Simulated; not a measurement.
Input file:

```yaml
crystal:
  periodic: [false, false, false]
  atoms:
    - {symbol: Ge, position_ang: [0.000000, 0.000000, 2.097500]}
    - {symbol: Si, position_ang: [0.000000, 0.000000, -0.218800]}
    - {symbol: N, position_ang: [0.000000, 0.000000, -1.878700]}
basis:
  gaussian: {orbitals: cc-pVDZ}
magnetization: {spin_polarized: true, initial_magnetization: 1}
hamiltonian: {xc: {name: PBE}}
correlation: {method: bccd_t, electrons: outside_noble_gas}
accuracy: high
output: {forces: true}
```

```sh
$ dft run in.yaml --threads 1 --pin off --events-out ev --progress --plain --max-ram 2393MiB
```

The program prints:

```
1137 factors; integrals over basis functions are off by at most 4.4e-9 eV
mean field evaluation 1: about -65843.9998 eV, gradient 6.3e1 eV
mean field evaluation 2: about -65843.9969 eV, gradient 6.3e1 eV
mean field evaluation 4: about -65859.5188 eV, gradient 2.5e1 eV
mean field evaluation 8: about -65863.6202 eV, gradient 2.3e1 eV
mean field evaluation 16: about -65867.1006 eV, gradient 9.8e-3 eV
mean field evaluation 32: about -65864.9953 eV, gradient 2.0e-3 eV
mean field evaluation 64: about -65867.1006 eV, gradient 8.9e-3 eV
mean field evaluation 96: about -65865.0199 eV, gradient 2.8e-1 eV
mean field evaluation 128: about -65859.0234 eV, gradient 2.5e1 eV
mean field evaluation 160: about -65865.6770 eV, gradient 2.4e0 eV
...
cycle  32  -10.73223386 eV  change   -1.8e-7 eV  update   1.0e-7
cycle  33  -10.73223389 eV  change   -3.0e-8 eV  update   4.8e-8
cycle  34  -10.73223388 eV  change    2.1e-9 eV  update   2.3e-8
cycle  35  -10.73223390 eV  change   -1.7e-8 eV  update   1.3e-8
cycle  36  -10.73223389 eV  change    1.1e-8 eV  update   8.3e-9
cycle  37  -10.73223390 eV  change   -7.4e-9 eV  update   5.9e-9
cycle  38  -10.73223389 eV  change    2.8e-9 eV  update   4.2e-9
cycle  39  -10.73223390 eV  change   -5.8e-9 eV  update   3.2e-9
cycle  40  -10.73223390 eV  change   -2.1e-9 eV  update   2.1e-9
cycle  41  -10.73223390 eV  change   -1.3e-9 eV  update   1.1e-9
perturbative correction -0.85377038 eV, -0.0313754829 hartree
WARN: the results are in doubt because among natural orbitals full CI differs from the method by -0.130 eV
the calculation of the forces begins
Total energy: -65822.16617812 eV, -2418.9199911791 hartree
Atom 0 at     0.000000     0.000000     2.097500 Å, force    -0.000000    -0.000000     1.082728 eV/Å
Atom 1 at     0.000000     0.000000    -0.218800 Å, force    -0.000000    -0.000000    -2.159485 eV/Å
Atom 2 at     0.000000     0.000000    -1.878700 Å, force    -0.000000    -0.000000     1.076758 eV/Å
Dipole moment:    -0.000000    -0.000000     0.904712 e Å
In doubt: among natural orbitals full CI differs from the method by -0.130 eV
```

Forces (eV/Å):
```
Ge   0.000  0.000  1.083
Si   0.000  0.000 -2.159
N    0.000  0.000  1.077
```

Ran on 1 thread of Arm Neoverse V1, shared host: 71 s wall, 0.38 GiB peak host memory.
